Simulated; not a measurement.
A made-up structure of C3H5S (charge +1), closed shell:

```json
{"atom": "C1", "x (Å)": "-0.5545", "y (Å)": "1.1598", "z (Å)": "-0.6523"}
{"atom": "C2", "x (Å)": "0.1373", "y (Å)": "-0.0727", "z (Å)": "-0.3225"}
{"atom": "C3", "x (Å)": "0.4048", "y (Å)": "-0.9765", "z (Å)": "0.7687"}
{"atom": "S4", "x (Å)": "0.4213", "y (Å)": "0.1796", "z (Å)": "-1.8967"}
{"atom": "H5", "x (Å)": "-1.6331", "y (Å)": "1.1420", "z (Å)": "-0.7864"}
{"atom": "H6", "x (Å)": "-0.1144", "y (Å)": "2.1090", "z (Å)": "-0.3574"}
{"atom": "H7", "x (Å)": "-0.5575", "y (Å)": "-1.3138", "z (Å)": "1.1800"}
{"atom": "H8", "x (Å)": "1.1435", "y (Å)": "0.2767", "z (Å)": "-3.0450"}
{"atom": "H9", "x (Å)": "1.0244", "y (Å)": "-1.8235", "z (Å)": "0.4835"}
```

It is relaxed with PBE-D4/def2-SVP and then PBE0-D4/def2-TZVP. Atoms count as bonded within 1.22 times the sum of their covalent radii (H–H: 0.88 Å). The end point is not checked to be a true minimum.

Does its bonding change? (Judge from chemistry; the calculation decides.)

The calculation gives: No: no bond forms or breaks.

Where it ends: The first stage lowers the energy by 3.32 eV in 13 steps. It ends as C₃H₅S ([CH2][C]1[CH2][SH]1), total charge +1:
```csv
atom,x (Å),y (Å),z (Å)
C1,-0.5932,1.0697,-0.7798
C2,-0.0121,-0.1628,-0.3498
C3,0.2974,-1.0788,0.5294
S4,0.1234,0.0154,-2.1478
H5,-1.6730,1.1459,-0.8907
H6,-0.0612,2.0072,-0.6362
H7,0.0429,-0.9196,1.5732
H8,1.3438,0.5989,-2.1799
H9,0.8037,-1.9953,0.2537
```

Labels in which every atom is bracketed show which atoms are joined, not bond orders.

For scale, one of the runs: PBE0-D4/def2-TZVP relaxation, 160 basis functions, launched by `dft run in.yaml --threads 2 --pin off --events-out ev --progress --plain --max-ram 4352MiB`. The run took about 30 s on 2 CPU threads of an Arm Neoverse V1 (shared host).
